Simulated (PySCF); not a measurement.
Calculated properties of `OC(F)(F)F`

Species: CHF3O.
Bonds: O1–C2, C2–F3, C2–F4, C2–F5. Hydrogens: H6 on O1.

Among its groups: alcohol, CF3 group and C–F bond.

PBE0-D3(BJ)/def2-TZVP geometry optimisation, gas phase (PySCF):

```
Point group                  : Cs
Rotational constants A, B, C : 5.741, 5.664, 5.638 GHz
```

From B97-2/pcSseg-2 ground state and GIAO shieldings, non-relativistic (PySCF):

```
Dipole moment                                               : 1.98 D
HOMO energy                                                 : -10.32 eV
LUMO energy                                                 : 0.26 eV
HOMO–LUMO gap                                               : 10.58 eV
13C chemical shifts (computed TMS as zero) by class         : 133.7 (C2) ppm
1H chemical shifts (computed TMS as zero) by class          : 3.38 (H6) ppm
Isotropic shieldings of nuclei other than C and H, by class : 214 (O1), 244 (F3/F4/F5) ppm
```

Monoisotopic mass from the formula: 85.9979 u.

A dipole of 1.98 D is allowed in Cs, and pure rotational transitions are dipole-allowed. With B = h/(8π²I), that is 505.379 GHz u Å² over I, the principal moments of inertia are 88.0, 89.2 and 89.6 u Å² (most abundant isotopes); the inertial defect Ic − Ia − Ib is -87.6 u Å² (zero for a rigid planar frame, negative otherwise). In atomic units the dipole is 0.78 e·bohr (1 au = 2.5417 D). The rotational constants are those of a nearly spherical top.

Geometry: PBE0-D3(BJ)/def2-TZVP; no solvent or vibrations. NMR classes are plain means over equivalent atoms (diastereotopic ones count apart unless rotation or inversion swaps them), as if these changed places fast; in this geometry the members of some classes differ.

The values belong to the conformer `[OH:1][C:2]([F:3])([F:4])[F:5]`: H–O1–C2–F3 -60°.

Wall-clock times with 6 atoms in the input: B97-2/pcSseg-2 NMR shielding, 18 s; PBE0-D3(BJ)/def2-TZVP geometry optimisation, 1.9 min. They ran on one thread of Arm Neoverse N1. This isn't a like-for-like benchmark. The hosts were shared with other jobs, which can slow a run.
